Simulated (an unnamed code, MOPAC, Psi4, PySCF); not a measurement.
Gas-phase reaction in SMILES: CC(C)CO → [CH2]C(C)C + [OH] (HO) (the C-O bond breaks)

Property: bond dissociation energy (enthalpy at 298 K), in kcal/mol. Terms: no spin-orbit coupling; LANL2DZ all-electron up to Ne; non-relativistic; dispersion terms only where a functional's name holds one; valence correlation only; six Cartesian d functions in 6-31G* and its kin unless marked 5d; open shells spin-unrestricted; 6-311+G** with 5d. Ab initio and DFT rows: single points at B3LYP-D3(BJ) geometries (unnamed code), with unscaled harmonic terms from B3LYP/6-31G* (unnamed code) at its own minima. Semi-empirical rows: MOPAC heats of formation at their own minima for 298 K.

```json
[
 {"level": "PM6", "program": "MOPAC", "bond dissociation energy (enthalpy at 298 K) (kcal/mol)": "84.8"},
 {"level": "PBE/STO-3G", "program": "unnamed code", "bond dissociation energy (enthalpy at 298 K) (kcal/mol)": "104.8"},
 {"level": "PBE/LANL2DZ", "program": "unnamed code", "bond dissociation energy (enthalpy at 298 K) (kcal/mol)": "89.1"},
 {"level": "PBE/6-311+G**", "program": "unnamed code", "bond dissociation energy (enthalpy at 298 K) (kcal/mol)": "93.5"},
 {"level": "B3LYP/STO-3G", "program": "unnamed code", "bond dissociation energy (enthalpy at 298 K) (kcal/mol)": "97.3"},
 {"level": "B3LYP/3-21G", "program": "unnamed code", "bond dissociation energy (enthalpy at 298 K) (kcal/mol)": "90.3"},
 {"level": "B3LYP/LANL2DZ", "program": "unnamed code", "bond dissociation energy (enthalpy at 298 K) (kcal/mol)": "81.9"},
 {"level": "B3LYP/6-31G*", "program": "unnamed code", "bond dissociation energy (enthalpy at 298 K) (kcal/mol)": "90.4"},
 {"level": "B3LYP/cc-pVDZ", "program": "unnamed code", "bond dissociation energy (enthalpy at 298 K) (kcal/mol)": "90.2"},
 {"level": "B3LYP/6-311+G**", "program": "unnamed code", "bond dissociation energy (enthalpy at 298 K) (kcal/mol)": "87.0"},
 {"level": "M06-2X/6-311+G**", "program": "PySCF", "bond dissociation energy (enthalpy at 298 K) (kcal/mol)": "94.5"},
 {"level": "wB97X-D/6-311+G**", "program": "Psi4", "bond dissociation energy (enthalpy at 298 K) (kcal/mol)": "92.4"},
 {"level": "MP2/3-21G", "program": "unnamed code", "bond dissociation energy (enthalpy at 298 K) (kcal/mol)": "84.6"},
 {"level": "r2SCAN-D4/def2-TZVPD", "program": "unnamed code + dftd4", "bond dissociation energy (enthalpy at 298 K) (kcal/mol)": "87.4"}
]
```

No value to compare with is used here. The 13 habitual levels span 81.9 (B3LYP/LANL2DZ) to 104.8 kcal/mol (PBE/STO-3G); r2SCAN-D4/def2-TZVPD gives 87.4.

The levels are drawn from those run, B3LYP/6-31G* more often than the rest, none by its result; left out are runs that failed, that the program found above a lower state of the same kind, or whose <S^2> lies over 0.5 above the pure value.
